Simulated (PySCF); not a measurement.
One ligand Y is varied and pulled off as a radical: Hf(OCH3)3–Y. Gas-phase values, no solvent. One relaxed conformer stands for each flexible species; it need not be the lowest. Multiplicities are imposed; where one is given, others were not computed. Strings in code marks are SMILES.

Computed with PySCF with TPSSh-D3(BJ)/def2-TZVP // r2SCAN-D4/def2-SVP. 

```csv
species,LUMO (eV),HOMO–LUMO gap (eV),mean distance from the central atom to its bonded neighbours (Å),charge on the central atom (Mulliken) (e)
Y = Cl ([Hf(OCH3)3(Cl)]),[?],[?],2.043,1.45
Y = F ([Hf(OCH3)3(F)]),[?],6.82,1.934,1.55
Y = OH ([Hf(OCH3)3(OH)]),-0.04,6.64,1.941,1.53
free radical NH2 (`[NH2]`),–,–,–,–
free radical OCH3 (`C[O]`),–,–,–,–
```

Task: Complete the blanks.

Result: 
- Y = Cl ([Hf(OCH3)3(Cl)]), LUMO (eV): -0.19
- Y = Cl ([Hf(OCH3)3(Cl)]), HOMO–LUMO gap (eV): 6.97
- Y = F ([Hf(OCH3)3(F)]), LUMO (eV): -0.20
